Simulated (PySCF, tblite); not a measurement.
# fluoroform and acetonitrile

A gas-phase complex of fluoroform and acetonitrile; neutral, singlet. The structure comes from a short search (6 tight-binding starts) and was relaxed by PBE0-D3(BJ)/def2-SVPD; another way of binding may lie lower. No frequency run checks that it is a minimum.

Parts: 1 = fluoroform (FC(F)F), atoms 1–5; 2 = acetonitrile (CC#N), atoms 6–11.

```xyz
11

F    -1.002   -1.096    0.346
C    -0.174   -0.087    0.070
F     1.057   -0.584   -0.076
F    -0.546    0.449   -1.097
H    -0.192    0.674    0.861
C     1.434    4.292   -1.076
C     0.966    3.516    0.058
N     0.591    2.891    0.954
H     1.466    5.359   -0.816
H     2.442    3.966   -1.364
H     0.758    4.152   -1.929
```
(Å; atoms numbered from 1)

Contacts between parts, classed by geometry: H5···N8 2.352 Å (C–H hydrogen bond, 133°).

Interaction energies are complex less parts, with the parts frozen as they stand in it; counterpoise-corrected, in kcal/mol (PySCF).

How strongly do the parts interact, level by level?


```csv
level,interaction,superposition error removed
wB97M-D3(BJ)/def2-SVPD,-3.87,-0.91
PBE0-D3(BJ)/def2-SVPD,-3.98,-0.90
```

What holds them together? Decompose the wB97M-D3(BJ)/def2-SVPD energy: frozen parts, their antisymmetrised product, then relaxation.

electrostatic -4.8, Pauli repulsion +3.0, orbital relaxation -1.9, dispersion correction -1.0 kcal/mol, which sum to the value before the counterpoise correction; the Pauli term holds the exchange-correlation of the frozen density too. Of the attraction, 62 % is electrostatic, 25 % is orbital relaxation, 13 % is dispersion correction, though superposition error inflates the orbital part.

The orbital term holds the superposition error of 0.9 kcal/mol.

The parts were also relaxed and run alone, at the levels used for the complex: shieldings by PBE0/pcSseg-1; core levels by delta-SCF with SCAN, pcX-2 on the ionised atom and pcseg-1 elsewhere, spin-free X2C.

What does binding change?


```json
{"property": "C2–H5 bond (Å)", "alone": "1.100", "in the complex": "1.097", "change": "-0.002"}
{"property": "shielding of H5 (ppm)", "alone": "25.12", "in the complex": "24.39", "change": "-0.74"}
{"property": "shielding of N8 (ppm)", "alone": "-39.4", "in the complex": "-29.5", "change": "+10.0"}
{"property": "shielding of C2 (ppm)", "alone": "61.6", "in the complex": "60.3", "change": "-1.3"}
{"property": "F1 1s core level (eV)", "alone": "694.54", "in the complex": "693.98", "change": "-0.56"}
{"property": "C2 1s core level (eV)", "alone": "299.04", "in the complex": "298.26", "change": "-0.78"}
{"property": "N8 1s core level (eV)", "alone": "405.35", "in the complex": "405.62", "change": "+0.27"}
```

The core-hole state of N8 is spin-contaminated (⟨S²⟩ 0.81 against 0.75 for a pure doublet), so that value and differences from it are less sure.

The 4 runs behind this took 51 s in all, one thread each of AMD EPYC 9R45 96-Core on a shared host, launched as `OMP_NUM_THREADS=1 python cluster_run.py task.json out`.
